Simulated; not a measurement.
System: 1T (CdI2-type) HfTe₂. Method: PBEsol (plane waves, PAW).

Input file:

Input:
```yaml
crystal:
  lattice:
    - [3.876073604, 0.0, 0.0]
    - [-1.938036802, 3.356778208, 0.0]
    - [0.0, 0.0, 6.6269315133]
  atoms:
    - { symbol: Hf, position: [0.0, 0.0, 0.0] }
    - { symbol: Te, position: [0.3333333333, 0.6666666667, 0.2690870542] }
    - { symbol: Te, position: [0.6666666667, 0.3333333333, 0.7309129458] }
basis:
  ecutwfc: 520
  ecutrho_ratio: 4
  xc_grid: 2
kpoints:
  mp_grid: { grid: [18, 18, 8] }
hamiltonian:
  xc: pbesol
  dispersion: none
  pseudopotentials: { kind: paw }
scf:
  occupations: { method: fermi_dirac, width: 0.05 }
  convergence: { dr2_threshold: 0.0000000003 }
output:
  forces: true
  stress: true
  eigenvalues: true
```

Output (set-up and result lines):

```
Crystal: 3 atoms, lattice volume = 86.224 Å³
Basis set: ecut = 520 eV, 2311 PW (Γ), exchange–correlation on 60×60×100 points (8 copies of the dense FFT grid, shifted against one another)
Bands: 35, of which v1, the nominal top of the filled ones, is band 29 counted from 1 (28 counted from 0)
Symmetry: 12 space group operations
Space group: P-3m1 (ITA 164), of the structure as read, at distance tolerance 4.4e-5 Å
k-points: 266 of 2592
Functional: x = pbesol(κ = 0.804, μ = 0.12345679012345678), c = pbesol(β = 0.046)
SCF iter   1: F=—  HF=-29403.495795 eV  |F-HF|=—  |Δ(HF+E_count)|=         —  Δρ=2.85e-3  dr2=9.91e-3
SCF iter   2: F=—  HF=-29403.494492 eV  |F-HF|=—  |Δ(HF+E_count)|=   1.30e-3  Δρ=1.50e-3  dr2=2.63e-3
  ...
SCF iter   8: F=—  HF=-29403.492797 eV  |F-HF|=—  |Δ(HF+E_count)|=   1.02e-9  Δρ=5.78e-7  dr2=4.14e-10
SCF iter   9: F=-29403.492797 eV  HF=-29403.492797 eV  |F-HF|=7.28e-12  |Δ(HF+E_count)|=  5.82e-11  Δρ=8.38e-8  dr2=4.47e-12
SCF 1 converged in 9 iterations: F = -29403.492797 eV  dr2 = 4.47e-12
SCF converged after 9 iterations
Free energy (F): -29403.492797 eV
Internal energy: -29403.485033 eV  (E = F + TS)
E sigma→0 (E₀):  -29403.488915 eV
Fermi energy:    11.918625 eV
--- Stress (GPa, compression-positive) ---
       -0.006446      -0.000000       0.000000
        0.000000      -0.006446      -0.000000
        0.000000      -0.000000       0.000321
  P = ⅓ Tr σ = -0.0042 GPa (-0.042 kbar)
```

The PAW data were made under PBE.

Note: the cell comes from a level without a dispersion term, which matters for the spacing of layers, chains or molecules. Note: the relaxation could not lower the start's symmetry, so the cell can be a saddle point above a distorted one.

The result took very roughly 50 core-seconds.
